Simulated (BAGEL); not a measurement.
# BNH4 (SMILES BN) at B3LYP/def2-TZVPP (density fitting with qzvpp-jkfit)

Aim: the energy change on altering one bond length of BNH4 at B3LYP/def2-TZVPP (density fitting with qzvpp-jkfit), from 2 runs. 

The results are computed with BAGEL 1.2.2.

13 further runs of the same task are left out: 13 set aside as unsound or not needed.

### 1 The molecule

BNH4 has 6 atoms, charge 0, and is taken as a singlet. SMILES: `BN`. The coordinates come from a PBE0-D4/def2-TZVP relaxation.

Bond lengths: B1–N2 1.385 Å, B1–H3 1.197 Å, B1–H4 1.197 Å, N2–H5 1.006 Å, N2–H6 1.006 Å. Angles: B1–N2–H5 123.2°, B1–N2–H6 123.2°, N2–B1–H3 119.0°, N2–B1–H4 119.0°, H5–N2–H6 113.5°, H3–B1–H4 122.0°.

### 2 A single-point energy at B3LYP/def2-TZVPP (density fitting with qzvpp-jkfit)

The input, input.json:

```json
{ "bagel": [

{
  "title": "molecule",
  "basis": "tzvpp",
  "df_basis": "qzvpp-jkfit",
  "angstrom": true,
  "geometry": [
    { "atom": "B", "xyz": [      -0.128200,      -0.679600,      -0.025600 ] },
    { "atom": "N", "xyz": [       0.146100,       0.677400,       0.010800 ] },
    { "atom": "H", "xyz": [       0.225800,      -1.368000,       0.887500 ] },
    { "atom": "H", "xyz": [      -0.712000,      -1.128700,      -0.969200 ] },
    { "atom": "H", "xyz": [      -0.121600,       1.313700,      -0.720800 ] },
    { "atom": "H", "xyz": [       0.632000,       1.121400,       0.771300 ] }
  ]
},

{
  "title": "ks",
  "xc_func": "b3lyp"
},

{
  "title": "print",
  "file": "orbitals.molden",
  "orbitals": true
}

]}
```

On the command line:

```sh
$ BAGEL_NUM_THREADS=1 BAGEL input.json > input.out
```

Output:

```text
* using 1 threads per process

  ===============================================================
  ===============================================================

  *** Geometry ***

  { "atom" : "B", "xyz" : [     -0.242263,     -1.284258,     -0.048377 ] },
  { "atom" : "N", "xyz" : [      0.276089,      1.280100,      0.020409 ] },
  { "atom" : "H", "xyz" : [      0.426700,     -2.585145,      1.677132 ] },
  { "atom" : "H", "xyz" : [     -1.345485,     -2.132934,     -1.831523 ] },
  { "atom" : "H", "xyz" : [     -0.229791,      2.482533,     -1.362115 ] },
  { "atom" : "H", "xyz" : [      1.194307,      2.119139,      1.457546 ] },

  Number of auxiliary basis functions:      224

  Since a DF basis is specified, we compute 2- and 3-index integrals:
    o Being stored without compression. Storage requirement is 0.025 GB

  Number of basis functions:      118
  Number of electrons      :       16

    * METHOD: MOLECULE                             0.09

  *** Kohn-Sham DFT ***

    * Removing 8985 points whose weight is below 1.00e-10
    * Grid points: 80451

  === Nuclear Repulsion ===
    32.3160930479

       - DIIS with orbital gradients will be used.

  === KS iteration (b3lyp / tzvpp) ===
      0        -62.25502508          0.15030752           0.24
      1        -64.28321954          0.09681782           0.23
      2        -65.47036255          0.14302916           0.23
      3        -77.86816928          0.10725348           0.24
      4        -80.20233751          0.07602239           0.24
      5        -80.34660700          0.07434305           0.26
      6        -79.74701278          0.08573016           0.26
      7        -81.58920523          0.04332822           0.27
      8        -82.06205314          0.00898941           0.24
      9        -82.08334119          0.00127721           0.23
     10        -82.08385493          0.00026987           0.24
     11        -82.08387319          0.00002243           0.23
     12        -82.08387336          0.00000152           0.23
     13        -82.08387336          0.00000017           0.23
     14        -82.08387336          0.00000003           0.23
     15        -82.08387336          0.00000001           0.23
    * SCF iteration converged.

    * Permanent dipole moment:
           (   -0.152927,    -0.757102,    -0.020280) a.u.

    * METHOD: KS                                   4.32

    * METHOD: PRINT                                0.04

  ===============================================================
```

Wall time 4.8 s (1 thread of Arm Neoverse V1, shared host); peak memory 0.42 GiB.

### 3 The distorted shape at the same level

The input, job.json:

```json
{ "bagel": [

{
  "title": "molecule",
  "basis": "tzvpp",
  "df_basis": "qzvpp-jkfit",
  "angstrom": true,
  "geometry": [
    { "atom": "B", "xyz": [      -0.169352,      -0.883187,      -0.031061 ] },
    { "atom": "N", "xyz": [       0.146100,       0.677400,       0.010800 ] },
    { "atom": "H", "xyz": [       0.184648,      -1.571587,       0.882039 ] },
    { "atom": "H", "xyz": [      -0.753152,      -1.332287,      -0.974661 ] },
    { "atom": "H", "xyz": [      -0.121600,       1.313700,      -0.720800 ] },
    { "atom": "H", "xyz": [       0.632000,       1.121400,       0.771300 ] }
  ]
},

{
  "title": "ks",
  "xc_func": "b3lyp"
},

{
  "title": "print",
  "file": "orbitals.molden",
  "orbitals": true
}

]}
```

On the command line:

```sh
$ BAGEL_NUM_THREADS=1 BAGEL job.json > job.out
```

Output:

```text
* using 1 threads per process

  ===============================================================
  ===============================================================

  *** Geometry ***

  { "atom" : "B", "xyz" : [     -0.320029,     -1.668982,     -0.058697 ] },
  { "atom" : "N", "xyz" : [      0.276089,      1.280100,      0.020409 ] },
  { "atom" : "H", "xyz" : [      0.348934,     -2.969869,      1.666812 ] },
  { "atom" : "H", "xyz" : [     -1.423251,     -2.517658,     -1.841842 ] },
  { "atom" : "H", "xyz" : [     -0.229791,      2.482533,     -1.362115 ] },
  { "atom" : "H", "xyz" : [      1.194307,      2.119139,      1.457546 ] },

  Number of auxiliary basis functions:      224

  Since a DF basis is specified, we compute 2- and 3-index integrals:
    o Being stored without compression. Storage requirement is 0.025 GB

  Number of basis functions:      118
  Number of electrons      :       16

    * METHOD: MOLECULE                             0.09

  *** Kohn-Sham DFT ***

    * Removing 8608 points whose weight is below 1.00e-10
    * Grid points: 80828

  === Nuclear Repulsion ===
    30.0578892934

       - DIIS with orbital gradients will be used.

  === KS iteration (b3lyp / tzvpp) ===
      0        -63.60646843          0.14013016           0.23
      1        -64.05353225          0.08809616           0.24
      2        -64.57240357          0.13725131           0.24
      3        -75.39510015          0.11083367           0.24
      4        -78.68061655          0.09396862           0.25
      5        -76.92454988          0.10723923           0.24
      6        -73.74326491          0.11076701           0.24
      7        -69.27508383          0.14995257           0.24
      8        -82.01337859          0.01298154           0.24
      9        -82.05309348          0.00425855           0.24
     10        -82.05999251          0.00141491           0.24
     11        -82.06062454          0.00029708           0.24
     12        -82.06064453          0.00016379           0.24
     13        -82.06065229          0.00001063           0.24
     14        -82.06065232          0.00000571           0.24
     15        -82.06065233          0.00000029           0.24
     16        -82.06065233          0.00000005           0.24
     17        -82.06065233          0.00000001           0.24
    * SCF iteration converged.

    * Permanent dipole moment:
           (   -0.099262,    -0.491590,    -0.013160) a.u.

    * METHOD: KS                                   4.81

    * METHOD: PRINT                                0.04

  ===============================================================
```

Wall time 5.1 s (1 thread of Arm Neoverse V1, shared host); peak memory 0.43 GiB.

### 4 Results

At B3LYP/def2-TZVPP (density fitting with qzvpp-jkfit):

| quantity | value |
| --- | --- |
| first shape: total energy | -82.08387 Eh |
| first shape: dipole moment | 1.96 D |
| first shape: HOMO energy | -8.44 eV |
| first shape: LUMO energy | -0.02 eV |
| first shape: HOMO–LUMO gap | 8.41 eV |
| distorted shape: total energy | -82.06065 Eh |
| distorted shape: dipole moment | 1.28 D |
| distorted shape: HOMO energy | -7.62 eV |
| distorted shape: LUMO energy | -0.81 eV |
| distorted shape: HOMO–LUMO gap | 6.81 eV |
| energy change with the B1–N2 bond stretched from 1.385 to 1.593 Å | 0.632 eV |

In words: With the B1–N2 bond stretched from 1.385 to 1.593 Å the energy rises by 0.63 eV (61.0 kJ/mol). The first shape isn't relaxed at this level, so the change isn't measured from a minimum.
